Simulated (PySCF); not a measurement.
PySCF input (TPSSh/def2-TZVPD):

```python
from pyscf import gto, scf, dft

mol = gto.M(
    atom='''
    Al   -0.00000000   -0.00000000   -0.11472573
    H     0.00000000    0.00000000    1.49143454
    ''',
    basis='def2-tzvpd',
    charge=0,
    spin=2,
    symmetry='C2v',
    verbose=4,
)

mf = dft.UKS(mol, xc='tpssh').density_fit(auxbasis='def2-universal-jkfit')
mf.grids.level = 3
mf.conv_tol = 1e-9
mf.max_cycle = 100
mf.max_memory = 1500
mf.kernel()
if not mf.converged:
    mf = mf.newton()
    mf.kernel(mf.make_rdm1())
mf.analyze()
```

End of the output:

```
Extra cycle  E= -242.931168585563  delta_E= -3.92e-12  |g|= 6.87e-07  |ddm|= 3.41e-06
converged SCF energy = -242.931168585563  <S^2> = 2.0034483  2S+1 = 3.002298
**** SCF Summaries ****
Total Energy =                        -242.931168585563029
Nuclear Repulsion Energy =               4.283074279978299
One-electron Energy =                 -345.671473296625095
Two-electron Energy =                   98.457230431083772
Two-electron Coulomb Energy =          117.425911914228251
DFT Exchange-Correlation Energy =      -18.968681483144483
HOMO-LUMO gap [eV] =                    -0.465029712757107
Wave-function symmetry = B1
alpha occupancy for each irrep:     A1   A2   B1   B2
                                     5    0    2    1
beta  occupancy for each irrep:     A1   A2   B1   B2
                                     4    0    1    1
**** MO energy ****
alpha MO #1 (A1 #1), energy= -55.9349416860616 occ= 1
alpha MO #2 (A1 #2), energy= -4.10664901380366 occ= 1
alpha MO #3 (B2 #1), energy= -2.65313694776487 occ= 1
alpha MO #4 (B1 #1), energy= -2.64857864939433 occ= 1
alpha MO #5 (A1 #3), energy= -2.64766083602067 occ= 1
alpha MO #6 (A1 #4), energy= -0.397378317913926 occ= 1
alpha MO #7 (A1 #5), energy= -0.252392677289432 occ= 1
alpha MO #8 (B1 #2), energy= -0.140090412361744 occ= 1
alpha MO #9 (B2 #2), energy= -0.0992167390922023 occ= 0
alpha MO #10 (A1 #6), energy= 0.0061803725562295 occ= 0
alpha MO #11 (A1 #7), energy= 0.0113531525323426 occ= 0
alpha MO #12 (B1 #3), energy= 0.0507093595801305 occ= 0
alpha MO #13 (A2 #1), energy= 0.0534992082078896 occ= 0
alpha MO #14 (B2 #3), energy= 0.0539578018511455 occ= 0
alpha MO #15 (A1 #8), energy= 0.0568191352359175 occ= 0
alpha MO #16 (A1 #9), energy= 0.0883978942457055 occ= 0
alpha MO #17 (A1 #10), energy= 0.129793107663783 occ= 0
alpha MO #18 (B1 #4), energy= 0.180840876453413 occ= 0
alpha MO #19 (B2 #4), energy= 0.185660374306623 occ= 0
alpha MO #20 (B1 #5), energy= 0.193503753246244 occ= 0
alpha MO #21 (B2 #5), energy= 0.197500285470469 occ= 0
alpha MO #22 (A2 #2), energy= 0.214127711318443 occ= 0
alpha MO #23 (A1 #11), energy= 0.219817097696808 occ= 0
alpha MO #24 (A1 #12), energy= 0.235228695767127 occ= 0
alpha MO #25 (B1 #6), energy= 0.277690468031283 occ= 0
alpha MO #26 (B2 #6), energy= 0.278975261470926 occ= 0
alpha MO #27 (A1 #13), energy= 0.281113613185132 occ= 0
alpha MO #28 (A1 #14), energy= 0.451887752480168 occ= 0
alpha MO #29 (A1 #15), energy= 0.498243147271991 occ= 0
alpha MO #30 (A2 #3), energy= 0.717762965626717 occ= 0
alpha MO #31 (B1 #7), energy= 0.721570553903735 occ= 0
alpha MO #32 (A1 #16), energy= 0.722735149020652 occ= 0
alpha MO #33 (B2 #7), energy= 0.724630333621437 occ= 0
alpha MO #34 (B2 #8), energy= 0.758276483044607 occ= 0
alpha MO #35 (B1 #8), energy= 0.763492931030751 occ= 0
alpha MO #36 (A2 #4), energy= 0.785043071385461 occ= 0
alpha MO #37 (A1 #17), energy= 0.788027747799458 occ= 0
alpha MO #38 (A1 #18), energy= 0.795735417802558 occ= 0
alpha MO #39 (B2 #9), energy= 0.820778668057105 occ= 0
alpha MO #40 (B1 #9), energy= 0.827259292479652 occ= 0
alpha MO #41 (A1 #19), energy= 0.956166646972433 occ= 0
alpha MO #42 (B2 #10), energy= 1.75511908895362 occ= 0
alpha MO #43 (B1 #10), energy= 1.76495112837213 occ= 0
alpha MO #44 (B2 #11), energy= 1.87670329549649 occ= 0
alpha MO #45 (B1 #11), energy= 1.88709247438615 occ= 0
alpha MO #46 (A1 #20), energy= 2.00845876253979 occ= 0
alpha MO #47 (A1 #21), energy= 2.26688883943453 occ= 0
alpha MO #48 (A1 #22), energy= 2.84146284125441 occ= 0
alpha MO #49 (A1 #23), energy= 6.6893593783354 occ= 0
alpha MO #50 (B2 #12), energy= 9.1010853586634 occ= 0
alpha MO #51 (B1 #12), energy= 9.10980921719575 occ= 0
alpha MO #52 (A1 #24), energy= 9.31679249300779 occ= 0
beta  MO #1 (A1 #1), energy= -55.9299775517609 occ= 1
beta  MO #2 (A1 #2), energy= -4.1001478503749 occ= 1
beta  MO #3 (B2 #1), energy= -2.64904878351575 occ= 1
beta  MO #4 (A1 #3), energy= -2.64035688906502 occ= 1
beta  MO #5 (B1 #1), energy= -2.63766703411105 occ= 1
beta  MO #6 (A1 #4), energy= -0.348836748634762 occ= 1
beta  MO #7 (A1 #5), energy= -0.157179939239034 occ= 0
beta  MO #8 (B2 #2), energy= -0.0660890014345061 occ= 0
beta  MO #9 (B1 #2), energy= -0.0611894104323403 occ= 0
beta  MO #10 (A1 #6), energy= 0.0269482050617267 occ= 0
beta  MO #11 (A1 #7), energy= 0.0446244150517145 occ= 0
beta  MO #12 (B1 #3), energy= 0.0705396449919884 occ= 0
beta  MO #13 (B2 #3), energy= 0.0711025970235895 occ= 0
beta  MO #14 (A1 #8), energy= 0.073110486040795 occ= 0
beta  MO #15 (A2 #1), energy= 0.0757503966107243 occ= 0
beta  MO #16 (A1 #9), energy= 0.105726949852935 occ= 0
beta  MO #17 (A1 #10), energy= 0.161023868718747 occ= 0
beta  MO #18 (B2 #4), energy= 0.199215497764584 occ= 0
beta  MO #19 (B1 #4), energy= 0.206258874161561 occ= 0
beta  MO #20 (B2 #5), energy= 0.232028792471848 occ= 0
beta  MO #21 (B1 #5), energy= 0.23966779045303 occ= 0
beta  MO #22 (A1 #11), energy= 0.247948557716226 occ= 0
beta  MO #23 (A2 #2), energy= 0.252930807849448 occ= 0
beta  MO #24 (A1 #12), energy= 0.259288693269516 occ= 0
beta  MO #25 (B2 #6), energy= 0.291491213093914 occ= 0
beta  MO #26 (B1 #6), energy= 0.291998614274775 occ= 0
beta  MO #27 (A1 #13), energy= 0.300161809412094 occ= 0
beta  MO #28 (A1 #14), energy= 0.471415047309668 occ= 0
beta  MO #29 (A1 #15), energy= 0.52700689482462 occ= 0
beta  MO #30 (A2 #3), energy= 0.736730620244571 occ= 0
beta  MO #31 (A1 #16), energy= 0.737866688958222 occ= 0
beta  MO #32 (B2 #7), energy= 0.749587346852376 occ= 0
beta  MO #33 (B1 #7), energy= 0.751315352377151 occ= 0
beta  MO #34 (B2 #8), energy= 0.774935903045297 occ= 0
beta  MO #35 (B1 #8), energy= 0.782963618865226 occ= 0
beta  MO #36 (A1 #17), energy= 0.807761104121052 occ= 0
beta  MO #37 (A2 #4), energy= 0.810791837955726 occ= 0
beta  MO #38 (A1 #18), energy= 0.829446304967231 occ= 0
beta  MO #39 (B2 #9), energy= 0.849851186443142 occ= 0
beta  MO #40 (B1 #9), energy= 0.85733974324975 occ= 0
beta  MO #41 (A1 #19), energy= 0.979151469643124 occ= 0
beta  MO #42 (B2 #10), energy= 1.78930655730542 occ= 0
beta  MO #43 (B1 #10), energy= 1.80085516165326 occ= 0
beta  MO #44 (B2 #11), energy= 1.90970853504838 occ= 0
beta  MO #45 (B1 #11), energy= 1.9195144254779 occ= 0
beta  MO #46 (A1 #20), energy= 2.03252340056113 occ= 0
beta  MO #47 (A1 #21), energy= 2.31709739760348 occ= 0
beta  MO #48 (A1 #22), energy= 2.92574377265967 occ= 0
beta  MO #49 (A1 #23), energy= 6.70507708880692 occ= 0
beta  MO #50 (B2 #12), energy= 9.10285287592134 occ= 0
[...]
```

This is an excited triplet: at this geometry the singlet lies 1.87 eV lower at CCSD(T)/CBS(aug-cc-pV(T+d)Z,aug-cc-pV(Q+d)Z).
